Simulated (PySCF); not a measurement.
Several orderings of computed values.

Species are written as SMILES; each is one conformer at its optimised geometry, gas phase (atoms past krypton carry core potentials, spin–orbit coupling is left out); the electronic structure was computed with PySCF and density fitting.

Dipoles, sizes and rotational constants follow the conformer. The torsions of the flexible species, by atom-mapped SMILES:
- `[NH2:1]/[CH:2]=[CH:3]/[CH:4]=[NH2+:5]`: C2–C3–C4–N5 180°, H–N1–C2–C3 180°, H–N1–C2–C3 0°
- `[CH3:1][CH2:2][CH2:3][CH2:4][CH2:5][S:6][SiH3:7]`: C1–C2–C3–C4 177°, C2–C3–C4–C5 66°, C3–C4–C5–S6 -178°, C4–C5–S6–Si7 -70°
- `[CH2:1]=[CH:2][C@H:3]([SeH:4])[CH2:5][CH3:6]`: C1–C2–C3–Se4 -108°, C2–C3–C5–C6 -64°, H–Se4–C3–C2 -164°
- `[C-:1]#[C:2]/[CH:3]=[CH:4]\[C:5]([F:6])([F:7])[F:8]`: C3–C4–C5–F6 -170°
- `[CH3:1][CH2:2][C:3]1=[CH:4][CH:5]=[C:6]([F:7])[CH:8][CH+:9]1`: C1–C2–C3–C4 180°
- `[CH2:1]=[CH:2][Si:3]([Cl:4])([Cl:5])[Cl:6]`: C1–C2–Si3–Cl4 -1°

The conformers of `C=C[C@@H]1C=C[C@@H]2C[C@]12F` and `C[C@@H]1CC[Se]C1` aren't listed.

Problem. Rank by lowest triplet excitation (Tamm–Dancoff), lowest first (TDA B3LYP/def2-SVPD at PBE0-D3(BJ)/def2-SVP geometries).
A. `CCCCCS[SiH3]`
B. `N/C=C/C=[NH2+]`
C. `[H][Hf+]1234([H])([H])<-[cH]5[cH]->1[cH]->2[c-]->3(C)[cH]->45`
D. `C=C[C@H]([SeH])CC`

Solution. B (3.11 eV), C (3.98 eV), D (4.19 eV), A (5.11 eV).

Problem. Rank by smallest rotational constant, highest first (PBE0-D3(BJ)/def2-SVP).
A. `CCCCCS[SiH3]`
B. `CCC1=CC=C(F)[CH][CH+]1` [radical]
C. `[C-]#C/C=C\C(F)(F)F`
D. `C=C[Si](Cl)(Cl)Cl`

Solution. C (1.253 GHz), D (1.145 GHz), B (0.792 GHz), A (0.538 GHz).

Problem. By how much do the two ends of that ranking differ?

Solution. By 0.715 GHz, between `[C-]#C/C=C\C(F)(F)F` and `CCCCCS[SiH3]`.

Problem. Rank by static isotropic polarisability, highest first (B3LYP/def2-SVPD at PBE0-D3(BJ)/def2-SVP geometries).
A. `C=C[Si](Cl)(Cl)Cl`
B. `C1C[Se]C[C@@H]1C`
C. `C=C[C@H]([SeH])CC`
D. `CCCCCS[SiH3]`
E. `C=C[C@@H]1C=C[C@@H]2C[C@]12F`
F. `[H][Hf+]1234([H])([H])<-[cH]5[cH]->1[cH]->2[c-]->3(C)[cH]->45`
G. `N/C=C/C=[NH2+]`

Solution. D (114.2 au), F (109.9 au), C (94.1 au), E (91.0 au), A (89.3 au), B (87.4 au), G (59.1 au).

Problem. Rank by HOMO–LUMO gap, lowest first (B3LYP/def2-SVPD at PBE0-D3(BJ)/def2-SVP geometries).
A. `N/C=C/C=[NH2+]`
B. `C[C@@H]1CC[Se]C1`
C. `CCCCCS[SiH3]`
D. `C=C[Si](Cl)(Cl)Cl`
E. `C=C[C@@H]1C=C[C@@H]2C[C@]12F`

Solution. A (5.00 eV), B (5.49 eV), E (6.26 eV), C (6.54 eV), D (6.91 eV).

Problem. By how much do the two ends of that ranking differ?

Solution. By 1.91 eV, between `C=C[Si](Cl)(Cl)Cl` and `N/C=C/C=[NH2+]`.

Problem. Rank by lowest singlet excitation, lowest first (TDDFT B3LYP/def2-SVPD at PBE0-D3(BJ)/def2-SVP geometries).
A. `C=C[C@H]([SeH])CC`
B. `[H][Hf+]1234([H])([H])<-[cH]5[cH]->1[cH]->2[c-]->3(C)[cH]->45`
C. `C=C[C@@H]1C=C[C@@H]2C[C@]12F`
D. `C=C[Si](Cl)(Cl)Cl`
E. `CCCCCS[SiH3]`
F. `C(/N)=C\C=[NH2+]`

Solution. B (4.32 eV), A (4.64 eV), F (5.26 eV), E (5.42 eV), C (5.66 eV), D (6.51 eV).

Problem. Rank by vertical ionisation energy, highest first (ΔSCF B3LYP/def2-SVPD at PBE0-D3(BJ)/def2-SVP geometries).
A. `C=C[C@H]([SeH])CC`
B. `C[C@@H]1CC[Se]C1`
C. `N/C=C/C=[NH2+]`
D. `CCCCCS[SiH3]`

Solution. C (13.77 eV), D (8.85 eV), A (8.63 eV), B (8.04 eV).

Problem. By how much do the two ends of that ranking differ?

Solution. By 5.73 eV, between `N/C=C/C=[NH2+]` and `C[C@@H]1CC[Se]C1`.

Wall time of the runs with 9 to 21 atoms in the input: PBE0-D3(BJ)/def2-SVP geometry optimisation (4 runs), 52 s to 3 min each; TDDFT B3LYP/def2-SVPD (7 runs), 31 s to 4.1 min each. They ran on one thread of various Arm Neoverse and Intel Xeon processors (where recorded). This isn't a like-for-like benchmark. Some hosts were shared, so the times are rough.
